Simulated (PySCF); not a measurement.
Gas-phase reaction: 2 Al₂H₆ + 2 t-C₂H₂Cl₂ + C₄H₆ (butadiene) + 2 H ⇌ 4 Al(CH₃)₂Cl

Computed with PySCF and rigid-rotor harmonic-oscillator thermochemistry at 1 bar. † marks an energy on the PBE0/def2-TZVP geometry and frequencies; other levels use their own. CCSD(T) freezes the core. 6-31G* has spherical d functions here. Open shells (unrestricted): H (multiplicity 2); the rest are closed-shell singlets. B3LYP is the form with VWN-RPA correlation. Al₂H₆, Al(CH₃)₂Cl: computed as isolated molecules; such fragments, hydroxides, amides, oligomers or adducts are transient or little studied in the gas. CCSD(T) isn't extrapolated to the basis-set limit.

| level | ΔH°(298 K), kJ |
|---|---|
| B3LYP/6-31G* | -1743 |
| CCSD(T)/def2-TZVPP† | -1769 |
| HF/6-31G* | … |
| HF/def2-TZVP† | … |
| M06-2X/def2-TZVP† | -1842 |
| PBE/def2-SVP | -1705 |
| PBE/def2-TZVP† | -1710 |
| PBE0/def2-SVP† | -1787 |
| PBE0/def2-TZVP | … |
| ωB97M-V/def2-TZVP† | … |

Complete the blanks.


- HF/6-31G*, ΔH°(298 K), kJ: -1681
- HF/def2-TZVP†, ΔH°(298 K), kJ: -1666
- PBE0/def2-TZVP, ΔH°(298 K), kJ: -1774
- ωB97M-V/def2-TZVP†, ΔH°(298 K), kJ: -1804
